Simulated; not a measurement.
**Relaxing Y2C**

Level of theory: DFT PBE, scalar-relativistic, plane waves, PAW. Cutoff 420 eV, Γ-centred k mesh, Gaussian smearing, no spin polarisation in the final step.

The start puts Y2C on the ThSi2 structure type (I4_1/amd, No. 141), with C in place of Th, Y in place of Si, at a guessed volume.

```xyz
6
Lattice="-2.1583 2.1583 7.5044 2.1583 -2.1583 7.5044 2.1583 2.1583 -7.5044" Properties=species:S:1:pos:R:3 pbc="T T T"
Y     0.0000    0.0000    6.2512
Y     2.1583    0.0000    2.4990
Y     2.1583    0.0000    5.0054
Y     0.0000    0.0000    8.7576
C     0.0000    0.0000    0.0000
C     0.0000    2.1583    3.7522
```

Cell and atoms relax at zero pressure; the relaxation can't lower the symmetry of the start.

Energies over the elements count from the elements' standard structures at the same level, with no empirical corrections.

Question: Which crystal results?

Answer: It keeps I4_1/amd (No. 141), but not the shape of the type it started on. Conventional cell: a = 3.174 Å, c = 24.673 Å. Around Y lie 4 C at 2.63 Å, 1 Y at 2.74 Å and 4 Y at 3.17 Å; C is coordinated by 8 Y at 2.63 Å and 4 C at 3.17 Å.

```xyz
6
Lattice="-1.5872 1.5872 12.3365 1.5872 -1.5872 12.3365 1.5872 1.5872 -12.3365" Properties=species:S:1:pos:R:3 pbc="T T T"
Y     0.0000    0.0000   10.9649
Y     1.5872    0.0000    4.7967
Y     1.5872    0.0000    7.5399
Y     0.0000    0.0000   13.7081
C     0.0000    0.0000    0.0000
C     0.0000    1.5872    6.1683
```

Question: What are its volume, energy, density and gap?

Answer: The volume per atom is 20.72 Å³. The density is 5.07 g/cm³. The energy over the elements is 0.29 eV/atom. The gap on the 16×16×16 mesh is 0 eV (a metal).

The final run used a 16×16×16 mesh on its 6-atom cell and 0.10 eV smearing. For metals, differences of a few meV/atom aren't resolved. Symmetry constrained the relaxation, so the result can be a saddle point.

Cost: 3 runs of about 11 core-minutes in all, on Intel Xeon 6975P-C (Granite Rapids) (shared hosts).